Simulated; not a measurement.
Born–Oppenheimer molecular dynamics of H + H3N + H3N (9 atoms, charge 1, multiplicity 1). It starts from a relaxed structure.

The calculation used RKS LDA/def2-SVP.

| Quantity | Value |
| --- | --- |
| ensemble | NVE (velocity Verlet) |
| time step | 0.25 fs |
| steps asked | 250 |
| starting velocities drawn for | 400 K |
| seed | 648389 |

Frames 2.5 fs apart, positions in Å.

Velocities at 32.5 fs (Å/ps):

```
N -0.92 -3.67 -3.41
H 13.29 15.86 18.61
H -6.40 10.79 -20.82
H -0.40 -5.06 -7.12
H 12.23 -5.56 1.09
N 2.78 3.89 2.56
H -6.84 -16.20 -14.23
H -27.72 -6.43 31.49
H -9.96 3.56 2.70
```

```xyz
9
Properties=species:S:1:pos:R:3 time_fs=32.5 energy_less_start_eV=0.110 T=279
N -0.066 -0.061 -1.308
H 0.054 0.882 -1.645
H 0.656 -0.654 -1.727
H -0.942 -0.372 -1.714
H 0.002 0.028 -0.003
N 0.057 0.064 1.310
H 1.045 -0.277 1.546
H -0.099 0.979 1.799
H -0.593 -0.630 1.722
9
Properties=species:S:1:pos:R:3 time_fs=35.0 energy_less_start_eV=0.154 T=230
N -0.068 -0.070 -1.315
H 0.093 0.935 -1.609
H 0.655 -0.634 -1.783
H -0.965 -0.391 -1.731
H 0.019 0.011 0.003
N 0.065 0.073 1.317
H 1.002 -0.302 1.514
H -0.158 0.947 1.863
H -0.613 -0.617 1.723
9
Properties=species:S:1:pos:R:3 time_fs=37.5 energy_less_start_eV=0.266 T=107
N -0.069 -0.074 -1.323
H 0.119 0.946 -1.577
H 0.672 -0.618 -1.836
H -0.989 -0.399 -1.732
H 0.005 -0.007 0.009
N 0.070 0.081 1.325
H 0.974 -0.313 1.512
H -0.182 0.898 1.895
H -0.615 -0.599 1.704
9
Properties=species:S:1:pos:R:3 time_fs=40.0 energy_less_start_eV=0.232 T=144
N -0.068 -0.077 -1.331
H 0.116 0.900 -1.550
H 0.671 -0.592 -1.861
H -0.980 -0.380 -1.711
H -0.029 -0.018 0.009
N 0.068 0.086 1.330
H 1.007 -0.324 1.551
H -0.169 0.887 1.915
H -0.613 -0.601 1.671
9
Properties=species:S:1:pos:R:3 time_fs=42.5 energy_less_start_eV=0.238 T=137
N -0.066 -0.081 -1.338
H 0.096 0.894 -1.546
H 0.658 -0.573 -1.862
H -0.977 -0.348 -1.691
H -0.058 -0.017 0.004
N 0.067 0.085 1.332
H 1.022 -0.305 1.604
H -0.131 0.923 1.932
H -0.620 -0.635 1.640
9
Properties=species:S:1:pos:R:3 time_fs=45.0 energy_less_start_eV=0.216 T=162
N -0.063 -0.084 -1.339
H 0.070 0.943 -1.566
H 0.664 -0.587 -1.862
H -1.010 -0.327 -1.693
H -0.059 -0.004 -0.005
N 0.066 0.080 1.335
H 0.986 -0.257 1.646
H -0.082 0.951 1.915
H -0.618 -0.665 1.618
9
Properties=species:S:1:pos:R:3 time_fs=47.5 energy_less_start_eV=0.242 T=133
N -0.062 -0.081 -1.336
H 0.039 0.950 -1.591
H 0.676 -0.622 -1.859
H -1.029 -0.315 -1.699
H -0.024 0.012 -0.019
N 0.064 0.074 1.337
H 0.969 -0.222 1.681
H -0.051 0.950 1.860
H -0.602 -0.662 1.613
9
Properties=species:S:1:pos:R:3 time_fs=50.0 energy_less_start_eV=0.170 T=212
N -0.064 -0.072 -1.334
H 0.017 0.903 -1.617
H 0.658 -0.643 -1.832
H -1.003 -0.314 -1.691
H 0.034 0.021 -0.035
N 0.060 0.067 1.336
H 0.999 -0.222 1.712
H -0.064 0.966 1.800
H -0.600 -0.648 1.637
9
Properties=species:S:1:pos:R:3 time_fs=52.5 energy_less_start_eV=0.126 T=261
N -0.065 -0.063 -1.330
H 0.023 0.890 -1.666
H 0.624 -0.650 -1.792
H -0.979 -0.341 -1.675
H 0.086 0.014 -0.046
N 0.064 0.059 1.331
H 1.008 -0.231 1.720
H -0.118 1.006 1.748
H -0.627 -0.636 1.688
9
Properties=species:S:1:pos:R:3 time_fs=55.0 energy_less_start_eV=0.093 T=298
N -0.067 -0.052 -1.322
H 0.052 0.917 -1.736
H 0.620 -0.672 -1.768
H -0.995 -0.396 -1.653
H 0.106 -0.006 -0.047
N 0.071 0.051 1.327
H 0.975 -0.231 1.710
H -0.182 1.014 1.683
H -0.647 -0.603 1.741
9
Properties=species:S:1:pos:R:3 time_fs=57.5 energy_less_start_eV=0.127 T=260
N -0.068 -0.038 -1.315
H 0.082 0.901 -1.791
H 0.635 -0.699 -1.753
H -1.004 -0.443 -1.610
H 0.085 -0.029 -0.039
N 0.075 0.043 1.322
H 0.966 -0.229 1.718
H -0.223 0.983 1.604
H -0.640 -0.549 1.772
9
Properties=species:S:1:pos:R:3 time_fs=60.0 energy_less_start_eV=0.146 T=239
N -0.068 -0.026 -1.311
H 0.095 0.840 -1.819
H 0.630 -0.696 -1.718
H -0.977 -0.457 -1.550
H 0.036 -0.044 -0.027
N 0.075 0.035 1.313
H 0.997 -0.217 1.752
H -0.238 0.978 1.532
H -0.635 -0.516 1.795
```

Of the whole run (62 fs, mean temperature of the second half 205 K): The conserved energy stayed within 0.065 meV per atom of its start (net change 0.04 meV per atom), so the integration is sound. The temperature averaged 0.51 of the 400 K drawn at the start: a run that starts near a minimum puts about half its kinetic energy into the potential. A run of 0.062 ps of so small a system gives no equilibrium averages. Limits of this set-up: the dipole of an ion depends on the origin.

Run time: 2.1 min on 1 CPU thread of a shared host.
